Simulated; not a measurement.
Input file:

```yaml
crystal:
  periodic: [false, false, false]
  atoms:
    - {symbol: S, position_ang: [0.000000, 0.000000, 0.000000]}
    - {symbol: Ga, position_ang: [0.000000, 0.000000, 2.070500]}
basis:
  gaussian: {orbitals: STO-3G}
magnetization: {spin_polarized: false, initial_magnetization: 3}
correlation: {method: afqmc, electrons: all}
scf: {lower_state_search: full}
```

```sh
$ dft run in.yaml --threads 1 --pin off --events-out ev --progress --plain --max-ram 2393MiB
```

(1) One thing in this input was set wrong on purpose, beside settings that are merely unusual. What is the gravest fault, and what does the program do?

Answers

(1) A method name that the input doesn't accept. How the run ends: refused.
```
Error: YAML parse error: error: line 9 column 23: unknown variant `afqmc`, expected one of mp2, rpa, ccsd, ccsd_t, bccd, bccd_t, ccsdt, ccsdt_q, ccsdt_q_b, ccsdtq, fci, sc_nevpt2, fic_nevpt4_sd, fic_mrcisd_q, fic_mrcisd_q_relaxed
  --> <input>:9:23
   |
 7 |   gaussian: {orbitals: STO-3G}
 8 | magnetization: {spin_polarized: false, initial_magnetization: 3}
 9 | correlation: {method: afqmc, electrons: all}
   |                       ^ unknown variant `afqmc`, expected one of mp2, rpa, ccsd, ccsd_t, bccd, bccd_t, ccsdt, ccsdt_q, ccsdt_q_b, ccsdtq, fci, sc_nevpt2, fic_nevpt4_sd, fic_mrcisd_q, fic_mrcisd_q_relaxed
10 | scf: {lower_state_search: full}
   |
```

The CCSD(T)/STO-3G run behind this (2 atoms in its input) lasted 0.03 s of wall time on one thread of Arm Neoverse N1. The host was shared with other jobs. The program was a development build.
